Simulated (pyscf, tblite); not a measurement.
**Routes from H₂C=C•–CH₃**

Candidate steps break at most two bonds and form at most two. Each was searched with GFN2-xTB (tblite) first. Optimised with ωB97X-D3(BJ)/def2-SVP in PySCF. Correlated levels are frozen-core, on RHF or UHF. ΔMP2 is the change of the MP2 total energy from the triple- to the quadruple-zeta basis. Energies: CCSD(T)/def2-TZVPP + ΔMP2(QZVPP), kcal/mol, from the reactant's lowest minimum found, doublet surface.

```json
[
 {"products": "•HC=CH–CH₃", "type": "hydrogen shift", "ΔE‡": "51.4", "ΔE": "+3.8", "ΔG‡ 298 K": "47.3", "ΔG‡ 900 K": "45.8", "ν‡ (cm⁻¹)": "2164i"},
 {"products": "•H₂C–CH=CH₂", "type": "hydrogen shift", "ΔE‡": "59.2", "ΔE": "-20.0", "ΔG‡ 298 K": "56.0", "ΔG‡ 900 K": "56.5", "ν‡ (cm⁻¹)": "1750i"}
]
```

Candidates for which no direct saddle was found, with how the search ended (this doesn't prove that none exists):
- :C=CH–CH₃ + H: search ended on a GFN2-xTB saddle towards cyclopropyl, a route not in the table
- CH₄ + •C≡CH: search ended on a saddle between other species
- •C≡C–CH₃ + H₂: search ended without exactly one imaginary mode
- CH₂ + •HC=CH₂: products over 85 kcal/mol up at GFN2-xTB; not searched further

Plain bond fissions and candidates not yet searched are not listed, and one of them may be faster. Each barrier is that of the saddle found; lower ones may exist. The CCSD(T) − MP2 part came from the unnamed code, without density fitting, on the same reference. A UHF reference is spin-contaminated (<S²> up to 0.96), which harms MP2 most.
